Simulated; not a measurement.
**One shape, several levels: C5H12S (butyl methyl sulfide)**

Wanted: a comparison of 6 runs (HF/STO-3G, HF/6-31G*, BLYP/6-31G*, CAM-B3LYP/6-31G*, SVWN5/6-31G*, r2SCAN/6-31G*) of C5H12S (butyl methyl sulfide). 

The calculation is run with an electronic-structure code.

36 further runs of the same task are left out: 36 set aside as unsound or not needed. Runs told in other sessions of the task aren't counted.

## (1) Starting point

C5H12S has 18 atoms, charge 0, and is taken as a singlet. SMILES: `CCCCSC`. The C3–H12 distance was set to 2.414 Å, away from the relaxed value. At this shape a bond of the SMILES string is far longer than usual.

Bond lengths: C1–C2 1.518 Å, C2–C3 1.519 Å, C3–C4 1.520 Å, C4–S5 1.807 Å, S5–C6 1.796 Å, C1–H7 1.094 Å, C1–H8 1.094 Å, C1–H9 1.092 Å, C2–H10 1.094 Å, C2–H11 1.097 Å, C3–H13 1.096 Å, C4–H14 1.094 Å, C4–H15 1.094 Å, C6–H16 1.090 Å, C6–H17 1.091 Å, C6–H18 1.092 Å. Some angles: C1–C2–C3 112.7°, C2–C3–C4 114.1°, C3–C4–S5 115.7°, C4–S5–C6 100.4°, C1–C2–H10 110.1°, C1–C2–H11 109.7°, C3–C2–H10 109.0°, C3–C2–H11 109.0°, C2–C1–H7 111.1°, C2–C1–H8 111.4°.

## (2) The energy at HF/STO-3G (run 1)

job.yaml reads:

```yaml
crystal:
  periodic: [false, false, false]
  atoms:
    - {symbol: C, position_ang: [1.139271, 0.819170, 2.134831]}
    - {symbol: C, position_ang: [1.252601, 1.054620, 0.639251]}
    - {symbol: C, position_ang: [0.066771, 0.503470, -0.132989]}
    - {symbol: C, position_ang: [0.133701, 0.749920, -1.631549]}
    - {symbol: S, position_ang: [0.079801, 2.481730, -2.143509]}
    - {symbol: C, position_ang: [-1.623599, 2.885650, -1.741049]}
    - {symbol: H, position_ang: [0.246881, 1.302920, 2.542401]}
    - {symbol: H, position_ang: [1.068661, -0.247660, 2.366221]}
    - {symbol: H, position_ang: [2.004321, 1.217770, 2.669461]}
    - {symbol: H, position_ang: [1.344261, 2.125420, 0.433721]}
    - {symbol: H, position_ang: [2.171761, 0.592130, 0.260081]}
    - {symbol: H, position_ang: [-0.086610, -1.879390, 0.223800]}
    - {symbol: H, position_ang: [-0.861879, 0.923920, 0.269531]}
    - {symbol: H, position_ang: [1.078821, 0.373980, -2.034769]}
    - {symbol: H, position_ang: [-0.668569, 0.217230, -2.150449]}
    - {symbol: H, position_ang: [-1.795439, 3.905740, -2.086009]}
    - {symbol: H, position_ang: [-1.811899, 2.848600, -0.667179]}
    - {symbol: H, position_ang: [-2.316609, 2.219990, -2.260109]}
basis:
  gaussian:
    orbitals: STO-3G
hamiltonian:
  xc: hf
accuracy: high
output:
  orbitals: {seedname: orbitals}
```

Started as:

```console
dft run job.yaml --threads 1 --pin off --max-ram 3480MiB --events-out events.jsonl --progress --plain --runs-dir runs
```

The program printed:

```text
Warning: RAYON_NUM_THREADS=1 ignored (pool sized by the plan → 1); use --threads N
Functional definition: HF
  name "HF"
  exchange = exact_x
  correlation = 0
1027 factors; integrals over basis functions are off by at most 4.1e-9 eV
mean field evaluation 1: about -15965.8574 eV, gradient 2.7e1 eV
mean field evaluation 2: about -15966.2077 eV, gradient 2.7e1 eV
mean field evaluation 4: about -15970.4680 eV, gradient 3.5e0 eV
mean field evaluation 8: about -15970.5192 eV, gradient 5.4e-2 eV
mean field -15970.51926118 eV, -586.9057576415 hartree, gradient 2.9e-8 eV, S^2 0.000000; 0 other end points of the search recorded, 0 dependent functions left out
reference -15970.51926118 eV, -586.9057576415 hartree; 29, 29 occupied and 17, 17 virtual orbitals, 1027 factors
Total energy: -15970.51926118 eV, -586.9057576415 hartree
```

It took 0.95 s on 1 thread of Arm Neoverse V1, shared host; peak memory 0.11 GiB.

## (3) The energy at HF/6-31G(d) (spherical functions) (run 2)

job.yaml, as its differences from that of step 2:

```diff
@@ -22,8 +22,5 @@
 basis:
-  gaussian:
-    orbitals: STO-3G
-hamiltonian:
-  xc: hf
+  gaussian: {orbitals: 6-31G_st_-spherical.json}
+hamiltonian: {xc: hf}
 accuracy: high
-output:
-  orbitals: {seedname: orbitals}
+output: {orbitals: {seedname: orbitals}}
```

The basis set 6-31G* is read from a file made from the Basis Set Exchange's data (not shown).

Started as:

```console
dft run job.yaml --threads 1 --pin off --max-ram 3480MiB --events-out events.jsonl --progress --plain --runs-dir runs
```

The program printed:

```text
Warning: RAYON_NUM_THREADS=1 ignored (pool sized by the plan → 1); use --threads N
[... 4 set-up lines as earlier in the session ...]
2897 factors; integrals over basis functions are off by at most 8.4e-9 eV
mean field evaluation 1: about -16150.7560 eV, gradient 2.8e1 eV
mean field evaluation 2: about -16150.7565 eV, gradient 2.8e1 eV
mean field evaluation 4: about -16153.5901 eV, gradient 4.6e0 eV
mean field evaluation 8: about -16153.6695 eV, gradient 1.1e-1 eV
mean field evaluation 16: about -16147.8155 eV, gradient 1.1e1 eV
mean field evaluation 32: about -16153.6695 eV, gradient 1.3e-1 eV
mean field -16153.66955837 eV, -593.6364069196 hartree, gradient 1.5e-8 eV, S^2 0.000000; 0 other end points of the search recorded, 0 dependent functions left out
reference -16153.66955837 eV, -593.6364069196 hartree; 29, 29 occupied and 83, 83 virtual orbitals, 2897 factors
Total energy: -16153.66955837 eV, -593.6364069196 hartree
```

It took 8.7 s on 1 thread of Arm Neoverse V1, shared host; peak memory 0.44 GiB.

Runs 3 to 5 aren't shown in full; the table further down has their settings and results.

## (4) The energy at r2SCAN/6-31G(d) (spherical functions) (run 6)

input.yaml reads:

```yaml
crystal:
  periodic: [false, false, false]
  atoms:
    - symbol: C
      position_ang: [1.139271, 0.819170, 2.134831]
    - symbol: C
      position_ang: [1.252601, 1.054620, 0.639251]
    - symbol: C
      position_ang: [0.066771, 0.503470, -0.132989]
    - symbol: C
      position_ang: [0.133701, 0.749920, -1.631549]
    - symbol: S
      position_ang: [0.079801, 2.481730, -2.143509]
    - symbol: C
      position_ang: [-1.623599, 2.885650, -1.741049]
    - symbol: H
      position_ang: [0.246881, 1.302920, 2.542401]
    - symbol: H
      position_ang: [1.068661, -0.247660, 2.366221]
    - symbol: H
      position_ang: [2.004321, 1.217770, 2.669461]
    - symbol: H
      position_ang: [1.344261, 2.125420, 0.433721]
    - symbol: H
      position_ang: [2.171761, 0.592130, 0.260081]
    - symbol: H
      position_ang: [-0.086610, -1.879390, 0.223800]
    - symbol: H
      position_ang: [-0.861879, 0.923920, 0.269531]
    - symbol: H
      position_ang: [1.078821, 0.373980, -2.034769]
    - symbol: H
      position_ang: [-0.668569, 0.217230, -2.150449]
    - symbol: H
      position_ang: [-1.795439, 3.905740, -2.086009]
    - symbol: H
      position_ang: [-1.811899, 2.848600, -0.667179]
    - symbol: H
      position_ang: [-2.316609, 2.219990, -2.260109]
basis:
  gaussian:
    orbitals: 6-31G_st_-spherical.json
hamiltonian:
  xc: r2scan
accuracy: high
output:
  orbitals: {seedname: orbitals}
```

The basis set 6-31G* is read from a file made from the Basis Set Exchange's data (not shown).

Started as:

```console
dft run input.yaml --threads 1 --pin off --max-ram 3480MiB --events-out events.jsonl --progress --plain --runs-dir runs
```

The program printed:

```text
Warning: RAYON_NUM_THREADS=1 ignored (pool sized by the plan → 1); use --threads N
Functional definition: r2SCAN
  name "r2SCAN"
  parameter k0 = 0.174
  parameter k1 = 0.065
  parameter a1 = 4.9479
  exchange = r2scan_x(k0 = k0, k1 = k1, a1 = a1)
  correlation = r2scan_c
2897 factors; integrals over basis functions are off by at most 8.4e-9 eV
mean field evaluation 1: about -16191.9018 eV, gradient 7.2e1 eV
mean field evaluation 2: about -16170.1359 eV, gradient 1.1e2 eV
mean field evaluation 4: about -16206.0804 eV, gradient 1.7e1 eV
mean field evaluation 8: about -16207.1568 eV, gradient 3.5e-1 eV
mean field evaluation 16: about -16207.1572 eV, gradient 1.2e-4 eV
mean field -16207.15716573 eV, -595.6020402349 hartree, gradient 6.0e-8 eV, S^2 0.000000; 0 other end points of the search recorded, 0 dependent functions left out
reference -16207.15716645 eV, -595.6020402613 hartree; 29, 29 occupied and 83, 83 virtual orbitals, 2897 factors
Total energy: -16207.15716645 eV, -595.6020402613 hartree
```

Wall time 30 s (1 thread of Arm Neoverse V1, shared host); peak memory 0.47 GiB.

## (5) Overview of the runs

```
run                                   level  energy (Eh)  HOMO energy (eV)  LUMO energy (eV)  HOMO–LUMO gap (eV)  wall time
  1                               HF/STO-3G  -586.905758             -5.44              3.56                8.99     0.95 s
  2         HF/6-31G* (spherical functions)  -593.636407             -8.23              0.98                9.20      8.7 s
  3       BLYP/6-31G* (spherical functions)  -595.628252             -5.11             -3.12                1.99       15 s
  4  CAM-B3LYP/6-31G* (spherical functions)  -595.632212             -7.57             -1.42                6.15       20 s
  5      SVWN5/6-31G* (spherical functions)  -592.498036             -5.29             -3.29                2.01       10 s
  6     r2SCAN/6-31G* (spherical functions)  -595.602040             -5.56             -3.26                2.29       30 s
```

## (6) Summary of results

```
            quantity          value
 run 6: total energy  -595.60204 Eh
  run 6: HOMO energy       -5.56 eV
  run 6: LUMO energy       -3.26 eV
run 6: HOMO–LUMO gap        2.29 eV
```

In words: The HOMO–LUMO gap runs from 1.99 eV (BLYP/6-31G*) to 9.20 eV (HF/6-31G*). Exact exchange widens orbital gaps. Totals of different functionals can't be ranked against each other. In run 1 the basis is minimal, so the values are rough. In all runs a closed-shell determinant meets a far-stretched bond; if it breaks into open shells, such a determinant describes it badly, and no broken-symmetry solution was shown. All runs together took 85 s, the longest 30 s.
